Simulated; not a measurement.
System: sum formula AlOCl2H (charge 0, singlet). 
Structure (B3LYP-D3(BJ)/def2-TZVP minimum search):
```xyz
5

O     -1.9343    -0.6046    -0.1661
Al    -0.3350    -0.1053    -0.0291
Cl     1.2387    -1.2612    -0.7676
Cl     0.0571     1.7102     0.9021
H     -2.1996    -1.4271    -0.5810
```


Wanted: enthalpy of formation at 298 K (from the atomisation energy, B3LYP-D3(BJ)/def2-TZVP harmonic zero-point and thermal terms from the program, and the atoms' enthalpies of formation in the G2/97 table; no spin-orbit terms, and no core term in the frozen-core levels), in kcal/mol. Cores are frozen in the correlated levels unless marked. Open shells are spin-unrestricted. Spin-orbit coupling is left out. No relativistic terms. The coupled-cluster limit lacks core correlation, which all-electron functionals hold. Basis-set limits of correlation are two-point, X^-3; Hartree-Fock from the larger set (for Q and 5 zeta extrapolated as (X+1)exp(-9√X)).

```
level                        program  enthalpy of formation at 298 K (kcal/mol)
--------------------  --------------  -----------------------------------------
revPBE-D4/def2-TZVPD  unnamed + dftd4                                     -162.4
B3LYP/def2-TZVPD             unnamed                                     -159.6
```

Problem. What does CCSD(T)/CBS(cc-pV(Q+d)Z,cc-pV(5+d)Z) give?

Solution. -178.7 kcal/mol, so B3LYP/def2-TZVPD differs from it by 19.1 kcal/mol.
